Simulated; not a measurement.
Harmonic vibrations of the cluster C₅⁺ by finite differences.

```yaml
crystal:
  periodic: [false, false, false]
  atoms:
    - {symbol: C, position_ang: [-0.000695, 0.000480, 0.001307]}
    - {symbol: C, position_ang: [-0.703615, -2.433072, 0.523983]}
    - {symbol: C, position_ang: [-0.353789, -1.224135, 0.263856]}
    - {symbol: C, position_ang: [0.354096, 1.224037, -0.264010]}
    - {symbol: C, position_ang: [0.704003, 2.432690, -0.525136]}
basis:
  gaussian: {orbitals: def2-SVP}
total_charge: 1
magnetization: {spin_polarized: true, initial_magnetization: 1}
hamiltonian: {xc: pbe, dispersion: d4}
scf: {omitted_lower_state_checks: [starts]}
phonons: {temperatures: {t_min: 298.15, t_max: 900, t_step: 200}}
```

```sh
$ dft run in.yaml --threads 4 --pin off --events-out ev --progress --plain --max-ram 3916MiB
```

It prints (some lines left out):

```
Functional definition: PBE
mean field -5154.56974844 eV, -189.4269443624 hartree, gradient 3.4e-6 eV, S^2 0.759008; 0 other end points of the search recorded, 0 dependent functions left out
mean field -5154.56972273 eV, -189.4269434176 hartree, gradient 1.2e-6 eV, S^2 0.759017; 0 other end points of the search recorded, 0 dependent functions left out
mean field -5154.56970377 eV, -189.4269427207 hartree, gradient 1.2e-6 eV, S^2 0.759040; 0 other end points of the search recorded, 0 dependent functions left out
mean field -5154.56947297 eV, -189.4269342391 hartree, gradient 2.2e-6 eV, S^2 0.759070; 0 other end points of the search recorded, 0 dependent functions left out
mean field -5154.56948597 eV, -189.4269347169 hartree, gradient 2.4e-6 eV, S^2 0.759062; 0 other end points of the search recorded, 0 dependent functions left out
mean field -5154.56970582 eV, -189.4269427961 hartree, gradient 3.0e-6 eV, S^2 0.759040; 0 other end points of the search recorded, 0 dependent functions left out
mean field -5154.56973964 eV, -189.4269440388 hartree, gradient 1.2e-6 eV, S^2 0.759013; 0 other end points of the search recorded, 0 dependent functions left out
mean field -5154.56971973 eV, -189.4269433072 hartree, gradient 5.7e-6 eV, S^2 0.759002; 0 other end points of the search recorded, 0 dependent functions left out
mean field -5154.56975436 eV, -189.4269445797 hartree, gradient 5.4e-6 eV, S^2 0.759026; 0 other end points of the search recorded, 0 dependent functions left out
mean field -5154.56956153 eV, -189.4269374937 hartree, gradient 1.7e-6 eV, S^2 0.759024; 0 other end points of the search recorded, 0 dependent functions left out
mean field -5154.56967745 eV, -189.4269417535 hartree, gradient 1.8e-6 eV, S^2 0.759074; 0 other end points of the search recorded, 0 dependent functions left out
mean field -5154.56975610 eV, -189.4269446438 hartree, gradient 4.9e-6 eV, S^2 0.759023; 0 other end points of the search recorded, 0 dependent functions left out
mean field -5154.56972758 eV, -189.4269435956 hartree, gradient 5.2e-6 eV, S^2 0.759002; 0 other end points of the search recorded, 0 dependent functions left out
mean field -5154.56972798 eV, -189.4269436105 hartree, gradient 1.9e-6 eV, S^2 0.759041; 0 other end points of the search recorded, 0 dependent functions left out
mean field -5154.56972546 eV, -189.4269435180 hartree, gradient 1.9e-6 eV, S^2 0.759018; 0 other end points of the search recorded, 0 dependent functions left out
mean field -5154.56957210 eV, -189.4269378819 hartree, gradient 2.0e-6 eV, S^2 0.759115; 0 other end points of the search recorded, 0 dependent functions left out
mean field -5154.56952483 eV, -189.4269361450 hartree, gradient 1.9e-6 eV, S^2 0.759108; 0 other end points of the search recorded, 0 dependent functions left out
mean field -5154.56973610 eV, -189.4269439087 hartree, gradient 1.9e-6 eV, S^2 0.759013; 0 other end points of the search recorded, 0 dependent functions left out
mean field -5154.56973183 eV, -189.4269437520 hartree, gradient 1.9e-6 eV, S^2 0.759039; 0 other end points of the search recorded, 0 dependent functions left out
mean field -5154.56971843 eV, -189.4269432595 hartree, gradient 1.9e-6 eV, S^2 0.759038; 0 other end points of the search recorded, 0 dependent functions left out
mean field -5154.56973460 eV, -189.4269438536 hartree, gradient 1.9e-6 eV, S^2 0.759019; 0 other end points of the search recorded, 0 dependent functions left out
mean field -5154.56953014 eV, -189.4269363400 hartree, gradient 2.1e-6 eV, S^2 0.759104; 0 other end points of the search recorded, 0 dependent functions left out
mean field -5154.56956754 eV, -189.4269377145 hartree, gradient 2.0e-6 eV, S^2 0.759120; 0 other end points of the search recorded, 0 dependent functions left out
mean field -5154.56974477 eV, -189.4269442274 hartree, gradient 1.8e-6 eV, S^2 0.759014; 0 other end points of the search recorded, 0 dependent functions left out
mean field -5154.56972268 eV, -189.4269434157 hartree, gradient 1.9e-6 eV, S^2 0.759037; 0 other end points of the search recorded, 0 dependent functions left out
mean field -5154.56975163 eV, -189.4269444797 hartree, gradient 5.3e-6 eV, S^2 0.759016; 0 other end points of the search recorded, 0 dependent functions left out
mean field -5154.56972232 eV, -189.4269434024 hartree, gradient 5.6e-6 eV, S^2 0.759012; 0 other end points of the search recorded, 0 dependent functions left out
mean field -5154.56967910 eV, -189.4269418141 hartree, gradient 2.1e-6 eV, S^2 0.759075; 0 other end points of the search recorded, 0 dependent functions left out
mean field -5154.56956004 eV, -189.4269374389 hartree, gradient 1.8e-6 eV, S^2 0.759023; 0 other end points of the search recorded, 0 dependent functions left out
mean field -5154.56973121 eV, -189.4269437292 hartree, gradient 5.1e-6 eV, S^2 0.759013; 0 other end points of the search recorded, 0 dependent functions left out
mean field -5154.56975227 eV, -189.4269445030 hartree, gradient 4.8e-6 eV, S^2 0.759012; 0 other end points of the search recorded, 0 dependent functions left out
WARN: phonons: modes at or below zero, which the zero-point energy, F, S and C_V leave out: 3, the lowest at -194.92 cm⁻¹. A minimum has none, and a first-order saddle one
Total energy: -5154.65768650 eV, -189.4301760263 hartree
Atom 0 at    -0.000695     0.000480     0.001307 Å, force     0.003794    -0.002601    -0.006767 eV/Å
Atom 1 at    -0.703615    -2.433072     0.523983 Å, force    -0.004594    -0.014606     0.003973 eV/Å
Atom 2 at    -0.353789    -1.224135     0.263856 Å, force     0.002538     0.016235    -0.000667 eV/Å
Atom 3 at     0.354096     1.224037    -0.264010 Å, force    -0.005268    -0.014265     0.005936 eV/Å
Atom 4 at     0.704003     2.432690    -0.525136 Å, force     0.003530     0.015237    -0.002475 eV/Å
Dipole moment:     0.000321     0.000151    -0.000296 e Å
Vibrations: -194.92 -143.96 -143.94 287.75 287.77 359.58 359.59 790.47 1674.52 2041.92 cm⁻¹, zero-point energy 0.359653 eV
Checks for a lower state left out: starts
```

Run time 14 s (4 threads of Arm Neoverse V2 on a shared host).

The structure comes from a short search, and lower isomers may exist.
